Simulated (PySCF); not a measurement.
Work out the structure from these simulated measurements.

Formula: C4H4NO; charge -1.

| Item | Value |
| --- | --- |
| 13C NMR | chemical shifts (computed TMS as zero) by class: 173.5 (1 C), 135.4 (1 C), 69.4 (1 C), 12.7 (1 C) ppm [GIAO B3LYP/pcSseg-2] |
| 1H NMR | chemical shifts (computed TMS as zero) by class: 8.44 (1 H), 4.00 (2 H), 2.60 (1 H) ppm [GIAO B3LYP/pcSseg-2] |
| Couplings | largest of the computed one-bond spin–spin couplings (means over like bonds): 13C–1H +171.1, 13C–1H +144.1, 13C–1H +135.3 (×2), 13C–13C +82.7, 13C–13C +61.5, 13C–13C +50.3, 17O–13C +31.4, 15N–13C -18.2 Hz [B3LYP/pcJ-1, spin–dipole term left out for some pairs] |
| NMR, other nuclei | isotropic shieldings of nuclei other than C and H, by class: -6 (1 N), 16 (1 O) ppm [GIAO B3LYP/pcSseg-2] |
| Rotational structure | rotational constants A, B, C: 11.550, 1.761, 1.683 GHz [PBE0-D3(BJ)/def2-SVP] |

Gas-phase values; electronic properties from PySCF, density fitting. Levels stand in brackets. The structure is a single PBE0-D3(BJ)/def2-SVP conformer in the gas phase; no vibrational or solvent corrections. The geometry's basis has no diffuse functions, a weakness for an anion. No diffuse functions stand in pcJ-1 and pcSseg-2, which bears on an anion's orbital energies. NMR classes are plain means over equivalent atoms (diastereotopic ones count apart unless rotation or inversion swaps them), as if these changed places fast.

Task: Give a SMILES that accounts for the data.

Result: Numbering: `[N:1]#[C:2][CH2:3]/[CH:4]=[CH:5]\[O-:6]`. 4 carbons fall into 4 classes; from least to most shielded: vinylic carbon bearing oxygen [C5] (173.5 ppm), nitrile carbon [C2] (135.4 ppm), carbon bonded to 2 C and H [C4] (69.4 ppm), sp3 carbon next to a nitrile [C3] (12.7 ppm). Hydrogen classes from least to most shielded: 1 H on a vinylic carbon bearing oxygen, C5 (8.44 ppm), 2 H on an sp3 carbon next to a nitrile, C3 (4.00 ppm, a mean of values up to 2.7 ppm apart in this geometry), 1 H on a carbon bonded to 2 C and H, C4 (2.60 ppm). The other shieldings belong to: -6 ppm, nitrile nitrogen [N1]; 16 ppm, enolate oxygen [O6]. The couplings run between: +171.1 Hz, carbon bonded to 2 C and H [C4] and its hydrogen; +144.1 Hz, vinylic carbon bearing oxygen [C5] and its hydrogen; +135.3 Hz, sp3 carbon next to a nitrile [C3] and its hydrogen (with 1 like pair); +82.7 Hz, carbon bonded to 2 C and H [C4] and vinylic carbon bearing oxygen [C5]; +61.5 Hz, nitrile carbon [C2] and sp3 carbon next to a nitrile [C3]; +50.3 Hz, sp3 carbon next to a nitrile [C3] and carbon bonded to 2 C and H [C4]; +31.4 Hz, enolate oxygen [O6] and vinylic carbon bearing oxygen [C5]; -18.2 Hz, nitrile nitrogen [N1] and nitrile carbon [C2]. The optimised geometry has point group C1 and is an asymmetric top. Structure: `C(C#N)/C=C\[O-]`. The assignments are read from this structure; whether some other isomer fits the data as well wasn't checked.

Conformer computed: `[N:1]#[C:2][CH2:3]/[CH:4]=[CH:5]\[O-:6]`: C2–C3–C4–C5 -123°.

Wall-clock times with 10 atoms in the input: B3LYP/pcJ-1 indirect spin-spin coupling, 18 s; PBE0-D3(BJ)/def2-SVP geometry optimisation, 23 s; B3LYP/pcSseg-2 NMR shielding, 24 s. They ran on one thread (processor not recorded). Each time covers all that its run computed.
